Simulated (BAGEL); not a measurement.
**ROHF/6-31G(d) (density fitting with qzvpp-jkfit, spherical functions) run of Si2NH6 (SMILES [SiH2]N[SiH3])**

What is the vertical doublet–quartet gap of Si2NH6 at ROHF/6-31G* (density fitting with qzvpp-jkfit, spherical functions)? 

Program for the calculation: BAGEL 1.2.2.

2 further runs of the same task are left out: 2 set aside as unsound or not needed. Runs told in other sessions of the task aren't counted.

### 1 The system as given

The species is Si2NH6 (9 atoms), meant as a doublet with charge 0. SMILES: `[SiH2]N[SiH3]`. The coordinates come from a PBE0-D4/def2-TZVP relaxation. This is one conformer, not always the lowest.

Bond lengths: Si1–N2 1.730 Å, N2–Si3 1.731 Å, Si1–H4 1.491 Å, Si1–H5 1.494 Å, N2–H6 1.011 Å, Si3–H7 1.488 Å, Si3–H8 1.483 Å, Si3–H9 1.488 Å. Some angles: Si1–N2–Si3 128.1°, Si1–N2–H6 115.1°, Si3–N2–H6 116.2°, N2–Si1–H4 107.7°, N2–Si1–H5 108.7°, N2–Si3–H7 111.1°, N2–Si3–H8 107.0°, N2–Si3–H9 112.0°, H4–Si1–H5 110.7°, H7–Si3–H8 109.8°.

### 2 The energy at ROHF/6-31G(d) (density fitting with qzvpp-jkfit, spherical functions)

input.json

```json
{ "bagel": [

{
  "title": "molecule",
  "basis": "6-31gs.json",
  "df_basis": "qzvpp-jkfit",
  "angstrom": true,
  "geometry": [
    { "atom": "Si", "xyz": [      -1.200900,       0.925300,      -0.948400 ] },
    { "atom": "N", "xyz": [       0.196900,       0.625800,       0.025200 ] },
    { "atom": "Si", "xyz": [       0.611700,      -0.820500,       0.880200 ] },
    { "atom": "H", "xyz": [      -1.616500,      -0.372000,      -1.554500 ] },
    { "atom": "H", "xyz": [      -0.842900,       1.913400,      -2.010900 ] },
    { "atom": "H", "xyz": [       0.764100,       1.439300,       0.222200 ] },
    { "atom": "H", "xyz": [       1.982600,      -1.276500,       0.525400 ] },
    { "atom": "H", "xyz": [      -0.378200,      -1.853400,       0.488500 ] },
    { "atom": "H", "xyz": [       0.571600,      -0.627700,       2.355400 ] }
  ]
},

{
  "title": "rohf",
  "nopen": 1
},

{
  "title": "print",
  "file": "orbitals.molden",
  "orbitals": true
}

]}
```

The basis set 6-31G* is read from a file made from the Basis Set Exchange's data (not shown).

Run with:

```sh
BAGEL_NUM_THREADS=1 BAGEL input.json > input.out
```

Standard output:

```text
* using 1 threads per process

  ===============================================================
  ===============================================================

  *** Geometry ***

  { "atom" : "Si", "xyz" : [     -2.269372,      1.748564,     -1.792216 ] },
  { "atom" : "N", "xyz" : [      0.372087,      1.182591,      0.047621 ] },
  { "atom" : "Si", "xyz" : [      1.155945,     -1.550520,      1.663337 ] },
  { "atom" : "H", "xyz" : [     -3.054742,     -0.702978,     -2.937579 ] },
  { "atom" : "H", "xyz" : [     -1.592850,      3.615802,     -3.800050 ] },
  { "atom" : "H", "xyz" : [      1.443940,      2.719883,      0.419897 ] },
  { "atom" : "H", "xyz" : [      3.746571,     -2.412235,      0.992862 ] },
  { "atom" : "H", "xyz" : [     -0.714694,     -3.502418,      0.923131 ] },
  { "atom" : "H", "xyz" : [      1.080167,     -1.186181,      4.451061 ] },

  Number of auxiliary basis functions:      441

  Since a DF basis is specified, we compute 2- and 3-index integrals:
    o Being stored without compression. Storage requirement is 0.014 GB

  Number of basis functions:       62
  Number of electrons      :       41

    * METHOD: MOLECULE                             0.13

  *** Open-shell HF ***

  === Nuclear Repulsion ===
   147.5336914644

      * DIIS with orbital gradients will be used.

  === ROHF iteration (6-31gs.json) ===
      0       -635.59559321          0.04371041           0.06
      1       -635.70069907          0.02865139           0.05
      2       -635.73601147          0.01877745           0.05
      3       -635.76173714          0.00129492           0.05
      4       -635.76218796          0.00033710           0.06
      5       -635.76231398          0.00012657           0.05
      6       -635.76234386          0.00002534           0.06
      7       -635.76235982          0.00000851           0.05
      8       -635.76236141          0.00000242           0.06
      9       -635.76236191          0.00000120           0.05
     10       -635.76236199          0.00000058           0.06
     11       -635.76236198          0.00000021           0.05
     12       -635.76236198          0.00000007           0.06
     13       -635.76236197          0.00000002           0.05
     14       -635.76236197          0.00000001           0.06
     15       -635.76236197          0.00000000           0.05
    * SCF iteration converged.

    * S^2 (ROHF) is 0.7500

    * Permanent dipole moment:
           (   -0.158221,    -0.314477,    -0.171242) a.u.

    * METHOD: ROHF                                 0.92

    * METHOD: PRINT                                0.01

  ===============================================================
```

It took 1.2 s on 1 thread of Intel Xeon 6975P-C (Granite Rapids), shared host.

### 3 The quartet, same level

calc.json

```json
{ "bagel" : [

{
  "title" : "molecule",
  "basis" : "6-31gs.json",
  "df_basis" : "qzvpp-jkfit",
  "angstrom" : true,
  "geometry" : [
    { "atom" : "Si", "xyz" : [      -1.200900,       0.925300,      -0.948400 ] },
    { "atom" : "N", "xyz" : [       0.196900,       0.625800,       0.025200 ] },
    { "atom" : "Si", "xyz" : [       0.611700,      -0.820500,       0.880200 ] },
    { "atom" : "H", "xyz" : [      -1.616500,      -0.372000,      -1.554500 ] },
    { "atom" : "H", "xyz" : [      -0.842900,       1.913400,      -2.010900 ] },
    { "atom" : "H", "xyz" : [       0.764100,       1.439300,       0.222200 ] },
    { "atom" : "H", "xyz" : [       1.982600,      -1.276500,       0.525400 ] },
    { "atom" : "H", "xyz" : [      -0.378200,      -1.853400,       0.488500 ] },
    { "atom" : "H", "xyz" : [       0.571600,      -0.627700,       2.355400 ] }
  ]
},

{ "title" : "rohf", "nopen" : 3 },

{ "title" : "print", "file" : "orbitals.molden", "orbitals" : true }

]}
```

The basis set 6-31G* is read from a file made from the Basis Set Exchange's data (not shown).

Run with:

```sh
BAGEL_NUM_THREADS=1 BAGEL calc.json > calc.out
```

Standard output:

```text
* using 1 threads per process

  ===============================================================
  ===============================================================

  *** Geometry ***

  { "atom" : "Si", "xyz" : [     -2.269372,      1.748564,     -1.792216 ] },
  { "atom" : "N", "xyz" : [      0.372087,      1.182591,      0.047621 ] },
  { "atom" : "Si", "xyz" : [      1.155945,     -1.550520,      1.663337 ] },
  { "atom" : "H", "xyz" : [     -3.054742,     -0.702978,     -2.937579 ] },
  { "atom" : "H", "xyz" : [     -1.592850,      3.615802,     -3.800050 ] },
  { "atom" : "H", "xyz" : [      1.443940,      2.719883,      0.419897 ] },
  { "atom" : "H", "xyz" : [      3.746571,     -2.412235,      0.992862 ] },
  { "atom" : "H", "xyz" : [     -0.714694,     -3.502418,      0.923131 ] },
  { "atom" : "H", "xyz" : [      1.080167,     -1.186181,      4.451061 ] },

  Number of auxiliary basis functions:      441

  Since a DF basis is specified, we compute 2- and 3-index integrals:
    o Being stored without compression. Storage requirement is 0.014 GB

  Number of basis functions:       62
  Number of electrons      :       41

    * METHOD: MOLECULE                             0.14

  *** Open-shell HF ***

  === Nuclear Repulsion ===
   147.5336914644

      * DIIS with orbital gradients will be used.

  === ROHF iteration (6-31gs.json) ===
      0       -635.24812885          0.04328680           0.05
      1       -635.33837328          0.04134547           0.06
      2       -635.39197473          0.03306637           0.05
      3       -635.50240124          0.00589360           0.06
      4       -635.51944882          0.00338461           0.05
      5       -635.52730389          0.00208067           0.06
      6       -635.52872250          0.00082662           0.06
      7       -635.52924621          0.00048438           0.06
      8       -635.52955883          0.00023296           0.06
      9       -635.52964390          0.00010502           0.05
     10       -635.52965502          0.00004718           0.06
     11       -635.52966278          0.00002254           0.05
     12       -635.52966328          0.00001260           0.06
     13       -635.52966424          0.00000401           0.05
     14       -635.52966325          0.00000185           0.06
     15       -635.52966306          0.00000091           0.05
     16       -635.52966306          0.00000039           0.06
     17       -635.52966309          0.00000016           0.06
     18       -635.52966309          0.00000011           0.05
     19       -635.52966309          0.00000006           0.06
     20       -635.52966309          0.00000003           0.05
     21       -635.52966309          0.00000001           0.06
     22       -635.52966309          0.00000001           0.05
    * SCF iteration converged.

    * S^2 (ROHF) is 3.7500

    * Permanent dipole moment:
           (   -0.576686,    -0.116549,    -0.391126) a.u.

    * METHOD: ROHF                                 1.36

    * METHOD: PRINT                                0.01

  ===============================================================
```

Run time: 1.7 s. Hardware: 1 thread of Intel Xeon 6975P-C (Granite Rapids), shared host.

### 4 Outcome

Level: ROHF/6-31G* (density fitting with qzvpp-jkfit, spherical functions).

| quantity | value |
| --- | --- |
| doublet: total energy | -635.76236 Eh |
| doublet: dipole moment | 1.00 D |
| doublet: ⟨S²⟩ | 0.750 |
| quartet: total energy | -635.52966 Eh |
| quartet: dipole moment | 1.80 D |
| quartet: ⟨S²⟩ | 3.750 |
| vertical energy of the quartet above the doublet | 6.332 eV |

In words: At this shape the quartet lies 6.33 eV (611 kJ/mol) above the doublet.
